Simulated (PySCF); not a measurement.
Species: C3H4S2.
Bonds: C1–S2, S2–C3, C3–C4 (double), C4–S5 (double). Hydrogens: H6, H7, H8 on C1; H9 on C3.

The same species was optimised twice, with GFN2-xTB and with PBE0-D3(BJ)/def2-SVP (PySCF), and the same property calculations (PySCF, gas phase) were run on both structures.

```json
{"coordinate": "C3=C4 (Å)", "GFN2-xTB": "1.295", "PBE0-D3(BJ)/def2-SVP": "1.315", "change": "+0.020"}
{"coordinate": "C1–S2 (Å)", "GFN2-xTB": "1.820", "PBE0-D3(BJ)/def2-SVP": "1.800", "change": "-0.020"}
{"coordinate": "C3–H9 (Å)", "GFN2-xTB": "1.077", "PBE0-D3(BJ)/def2-SVP": "1.096", "change": "+0.019"}
{"coordinate": "S2–C3 (Å)", "GFN2-xTB": "1.774", "PBE0-D3(BJ)/def2-SVP": "1.761", "change": "-0.013"}
{"coordinate": "C4=S5 (Å)", "GFN2-xTB": "1.564", "PBE0-D3(BJ)/def2-SVP": "1.564", "change": "0.000"}
{"coordinate": "C4–C3–H9 (°)", "GFN2-xTB": "122.7", "PBE0-D3(BJ)/def2-SVP": "118.6", "change": "-4.1"}
{"coordinate": "S2–C3–H9 (°)", "GFN2-xTB": "111.1", "PBE0-D3(BJ)/def2-SVP": "114.2", "change": "+3.1"}
{"coordinate": "C1–S2–C3 (°)", "GFN2-xTB": "103.4", "PBE0-D3(BJ)/def2-SVP": "101.3", "change": "-2.1"}
{"coordinate": "C3–C4–S5 (°)", "GFN2-xTB": "177.7", "PBE0-D3(BJ)/def2-SVP": "179.7", "change": "+2.0"}
{"coordinate": "S2–C3–C4 (°)", "GFN2-xTB": "126.2", "PBE0-D3(BJ)/def2-SVP": "127.2", "change": "+1.0"}
{"coordinate": "C1–S2–C3–C4 (°)", "GFN2-xTB": "1", "PBE0-D3(BJ)/def2-SVP": "2", "change": "+1"}
```

Rotational constants: A = 7794, B = 1603, C = 1341 MHz (GFN2-xTB) against A = 8107, B = 1575, C = 1330 MHz (PBE0-D3(BJ)/def2-SVP). Atoms that the bonding makes alike are paired by their places after alignment. End groups have turned between the structures, so H6, H7, H8 are left out of the comparison.

On the GFN2-xTB structure: lowest singlet, TDDFT (eV) 1.59 [PBE0/def2-SVPD]; lowest triplet, Tamm–Dancoff (eV) 1.21 [PBE0/def2-SVPD]; isotropic polarisability (au) 81.9 [PBE0/def2-SVPD]; HOMO (eV) -5.83 [PBE0/def2-SVPD]; LUMO (eV) -2.67 [PBE0/def2-SVPD]; dipole (D) 0.80 [PBE0/def2-SVPD].

Question: What do these properties become on the PBE0-D3(BJ)/def2-SVP structure?

Answer: 
```tsv
property	level	on GFN2-xTB	on PBE0-D3(BJ)/def2-SVP	change
lowest singlet, TDDFT (eV)	PBE0/def2-SVPD	1.59	1.66	+0.07
lowest triplet, Tamm–Dancoff (eV)	PBE0/def2-SVPD	1.21	1.29	+0.08
isotropic polarisability (au)	PBE0/def2-SVPD	81.9	82.5	+0.6
HOMO (eV)	PBE0/def2-SVPD	-5.83	-5.82	+0.01
LUMO (eV)	PBE0/def2-SVPD	-2.67	-2.57	+0.10
dipole (D)	PBE0/def2-SVPD	0.80	0.85	+0.05
energy, GFN2-xTB geometry as zero (kcal/mol)	PBE0/def2-SVPD	0.0	-3.1	-3.1
```

The heavy atoms differ by 0.032 Å rms after alignment. Among the bonds compared C1–S2, C3=C4 and C3–H9 change most and about equally (-0.020 to +0.020 Å). Changes are differences of the printed values. Neither structure is proved a minimum here.

The values belong to the conformer `[CH3:1][S:2][CH:3]=[C:4]=[S:5]`: C1–S2–C3–C4 2°.

Wall times with 9 atoms in the input: TDDFT PBE0/def2-SVPD (2 runs), 11 to 34 s each; PBE0-D3(BJ)/def2-SVP geometry optimisation, 35 s. They ran on one thread (processor not recorded). Each time covers all that its run computed.
